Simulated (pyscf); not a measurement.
Elementary routes open to F–SiH₂–SiH₃ in the gas phase (singlet surface):
A. SiH₄ + F–SiH: [singlet] (Si–Si, H–Si broken; H–Si formed)
B. F–SiH₃ + SiH₂ [singlet] (Si–Si, F–Si broken; F–Si formed)

Structures and frequencies: ωB97X-D3(BJ)/def2-SVP in PySCF. Correlated levels are frozen-core, on RHF or UHF. ΔMP2 is the change of the MP2 total energy from the triple- to the quadruple-zeta basis.

### Question
Rank the routes by free-energy barrier at 1200 K, lowest first, for CCSD(T)/def2-TZVPP + ΔMP2(QZVPP) energies (ideal gas, 1 atm, RRHO with modes under 100 cm⁻¹ raised to 100, one conformer, R ln 2 for chiral ones without a mode under 150 cm⁻¹).

### Answer
A (51.1 kcal/mol), B (57.4 kcal/mol)

Route A is the fastest of these, ahead of the next by 6.4 kcal/mol. The most stable products are those of A (ΔG = +7.1 kcal/mol), so kinetics and thermodynamics agree. At 298 K A is still the fastest. A: On the product side the descent ends in a complex, 6.5 kcal/mol under the separated species and 5.0 kcal/mol under the saddle at ωB97X-D3(BJ)/def2-TZVP. B: On the product side the descent ends in an adduct with a F–Si contact, 9.0 kcal/mol under the separated species and 3.8 kcal/mol under the saddle at ωB97X-D3(BJ)/def2-TZVP. Only these routes are compared; each barrier is that of the saddle found, and lower ones may exist. The CCSD(T) − MP2 part came from the unnamed code, without density fitting, on the same reference.
